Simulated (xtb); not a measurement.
xtb input:

```bash
xtb mol.xyz --gfn 1 --sp --chrg -1 --uhf 0
```
mol.xyz:
```
4

C     -0.03124793    -0.06375843    -1.25786558
C      0.00426770    -0.02343511    -0.00300284
H      0.07165628    -0.76285566    -2.05909856
O      0.01127814     0.16075211     1.20303864
```

Task: Which total energy does the run end on?

Result: -9.62390 Eh (GFN1-xTB).
